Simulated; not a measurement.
in.yaml

```yaml
crystal:
  periodic: [false, false, false]
  atoms:
    - {symbol: Ge, position_ang: [0.000000, 0.000000, 0.000000]}
    - {symbol: Al, position_ang: [0.000000, 0.000000, 2.466944]}
basis:
  gaussian: {orbitals: cc-pVTZ, fitting: {mean_field: def2-universal-jkfit}}
total_charge: 1
magnetization: {spin_polarized: true, initial_magnetization: 2}
correlation: {method: ccsd_t, electrons: outside_noble_gas}
```

```sh
$ dft run in.yaml --threads 1 --pin off --events-out ev --progress --plain --max-ram 2393MiB
```

Roughly how long does this take on 1 thread of Arm Neoverse V1, shared host, and how much host memory?

39 s wall and 0.18 GiB.

```
394 factors; integrals over basis functions are off by at most 2.2e-1 eV
mean field evaluation 1: about -63048.9771 eV, gradient 7.9e0 eV
mean field evaluation 2: about -63049.4829 eV, gradient 4.4e0 eV
mean field evaluation 4: about -63049.6084 eV, gradient 6.2e-1 eV
mean field evaluation 8: about -63049.6571 eV, gradient 4.5e-1 eV
mean field evaluation 16: about -63049.7540 eV, gradient 2.7e-6 eV
mean field evaluation 32: about -63049.3358 eV, gradient 1.7e0 eV
mean field evaluation 64: about -63049.4884 eV, gradient 4.5e-1 eV
mean field evaluation 96: about -63048.6976 eV, gradient 6.2e0 eV
mean field evaluation 128: about -63049.9276 eV, gradient 6.3e-2 eV
mean field evaluation 160: about -63047.2388 eV, gradient 4.6e0 eV
mean field evaluation 192: about -63047.2367 eV, gradient 8.5e-1 eV
mean field evaluation 224: about -63046.9916 eV, gradient 4.8e-1 eV
mean field evaluation 256: about -63047.3661 eV, gradient 8.0e-1 eV
mean field evaluation 288: about -63046.5253 eV, gradient 6.0e-1 eV
mean field evaluation 320: about -63046.8658 eV, gradient 4.4e0 eV
mean field evaluation 352: about -63046.4717 eV, gradient 1.9e0 eV
mean field evaluation 384: about -63047.0732 eV, gradient 4.8e0 eV
mean field evaluation 416: about -63044.7548 eV, gradient 1.2e1 eV
mean field evaluation 448: about -63047.0087 eV, gradient 1.6e-4 eV
mean field -63049.92782233 eV, -2317.0421106947 hartree, gradient 1.0e-6 eV, S^2 2.043414; 15 other end points of the search recorded, 0 dependent functions left out
determinant -63049.92782233 eV, -2317.0421106947 hartree, with singles and doubles -63053.16974904 eV, -2317.1612493036 hartree
determinant -63049.75404381 eV, -2317.0357244517 hartree, with singles and doubles -63053.05951540 eV, -2317.1571982921 hartree
determinant -63047.65319826 eV, -2316.9585198019 hartree, with singles and doubles -63050.42889296 eV, -2317.0605247006 hartree
determinant -63047.48259833 eV, -2316.9522503699 hartree, with singles and doubles -63050.39486172 eV, -2317.0592740756 hartree
determinant -63047.00865717 eV, -2316.9348333538 hartree, with singles and doubles -63049.79971500 eV, -2317.0374028370 hartree
determinant -63049.92782233 eV, -2317.0421106947 hartree, with singles and doubles -63053.10162750 eV, -2317.1587458832 hartree
determinant -63049.75404381 eV, -2317.0357244517 hartree, with singles and doubles -63053.02666446 eV, -2317.1559910425 hartree
19 core orbitals not correlated: weight in the atoms' cores, before any rotation towards them, 1.000 or more for the frozen orbitals, at most 0.000 for the correlated occupied ones
reference -63049.75404381 eV, -2317.0357244517 hartree; 4, 2 occupied and 54, 56 virtual orbitals, 394 factors
second order -2.48085521 eV of doubles, -0.00000000 eV of singles
cycle   1  -3.27261967 eV  change    9.8e-7 eV  update   2.0e-6
perturbative correction -0.20664911 eV, -0.0075942148 hartree
Total energy: -63053.23331259 eV, -2317.1635852211 hartree
```
